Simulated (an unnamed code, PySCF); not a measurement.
Dimer: H2O (SMILES O) (first 3 atoms) with CH4O (SMILES CO); geometry from B3LYP-D3(BJ)/def2-TZVP.
(charge 0, multiplicity 1):
| atom | x (Å) | y (Å) | z (Å) |
|---|---|---|---|
| O | -0.1137 | 0.0485 | -0.3098 |
| H | 0.6602 | -0.1621 | -0.8404 |
| H | 0.0978 | -0.2565 | 0.5888 |
| C | 0.2217 | 0.7587 | 3.0488 |
| O | 0.3546 | -0.5306 | 2.4459 |
| H | -0.7659 | 1.1899 | 2.8655 |
| H | 0.9703 | 1.3973 | 2.5849 |
| H | 0.4095 | 0.7150 | 4.1250 |
| H | -0.3114 | -1.1200 | 2.8145 |

Interaction energies are E(AB) − E(A) − E(B) at the monomers' geometry in the complex; basis-set methods are counterpoise corrected.

Correlated levels freeze the cores. CBS: X⁻³ extrapolation of the correlation energy, Hartree–Fock from the larger set.

The values were computed with the unnamed code with Gaussian orbitals; PySCF for the dispersion terms. Values without a source in brackets are computed.

PBE/def2-TZVPPD gives -22.2 kJ/mol for the interaction energy.

### Question
Where do these levels fall relative to PBE: PBE-D3(BJ)/def2-TZVPPD, r2SCAN/def2-TZVPPD, PBE0/def2-TZVPPD, wB97M-V/def2-TZVPPD, B2PLYP/def2-TZVPPD, MP2/CBS(aug-cc-pVTZ, aug-cc-pVQZ), MP2/CBS(aug-cc-pVTZ, aug-cc-pVQZ) + ΔCCSD(T)/aug-cc-pVTZ.

### Answer
PBE-D3(BJ)/def2-TZVPPD -2.9; r2SCAN/def2-TZVPPD -1.9; PBE0/def2-TZVPPD -0.1; wB97M-V/def2-TZVPPD -1.4; B2PLYP/def2-TZVPPD 0.6; MP2/CBS(aug-cc-pVTZ, aug-cc-pVQZ) -2.1; MP2/CBS(aug-cc-pVTZ, aug-cc-pVQZ) + ΔCCSD(T)/aug-cc-pVTZ -2.0 kJ/mol. 1 of 7 lie above PBE; the widest gap is to PBE-D3(BJ)/def2-TZVPPD.
